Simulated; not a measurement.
One change: `N=C(O)Cl` becomes `N=C(N)Cl`.

PBE0-D4/def2-TZVP geometries, multiplicity 1. Each molecule was computed in one conformer, which needn't be the lowest.

```tsv
property	`N=C(O)Cl`
HOMO–LUMO gap (PBE0/def2-TZVPP) / eV	8.62
HOMO energy (B3LYP/def2-TZVPP) / eV	-8.23
LUMO energy (ωB97M-V/def2-TZVPP) / eV	2.29
size of the dipole moment (ωB97M-V/def2-TZVPP) / D	0.39
ideal-gas entropy at 298 K and 1 bar (rigid rotor, harmonic PBE0-D4/def2-TZVP) / J/(mol·K)	281
HOMO energy (PBE/def2-TZVPP) / eV	-7.03
```

**Question.** What does the change do to each property? (Estimate.)

**Answer.** Computed: 
| property | `N=C(N)Cl` | shift |
| --- | --- | --- |
| HOMO–LUMO gap (PBE0/def2-TZVPP) / eV | 8.10 | -0.52 |
| HOMO energy (B3LYP/def2-TZVPP) / eV | -7.35 | 0.88 |
| LUMO energy (ωB97M-V/def2-TZVPP) / eV | 2.37 | 0.08 |
| size of the dipole moment (ωB97M-V/def2-TZVPP) / D | 1.87 | 1.48 |
| ideal-gas entropy at 298 K and 1 bar (rigid rotor, harmonic PBE0-D4/def2-TZVP) / J/(mol·K) | 288 | 7 |
| HOMO energy (PBE/def2-TZVPP) / eV | -6.27 | 0.76 |

With PBE0 the HOMO rises by 0.90 eV and the LUMO rises by 0.38 eV, so the gap narrows by about 0.52 eV. PBE moves the HOMO by 0.76 eV and ωB97M-V by 0.91 eV. The zero-point energy changes by 31.3 kJ/mol with +3 modes. Dipoles are sizes alone; their direction can turn.

B3LYP here is the variant with VWN-RPA as its local correlation; programs differ in this.

Positive LUMOs are unbound, so they and the gaps depend on the basis.

Wall-clock times of runs on species here (6 to 7 atoms): PBE0-D4/def2-TZVPP single point (2 runs), 1.8 to 2 s each; B97M-V/def2-TZVPP single point (2 runs), 3.8 to 6 s each; wB97M-V/def2-TZVPP single point (2 runs), 5.5 to 7.5 s each; PBE0-D4/def2-TZVP relaxation (2 runs), 15 to 20 s each; PBE0-D4/def2-TZVP vibrational analysis (2 runs), 54 to 58 s each. They ran on 2 threads of Arm Neoverse V1 or Intel Xeon Platinum 8581C. The hosts were shared, and the program was a development build.
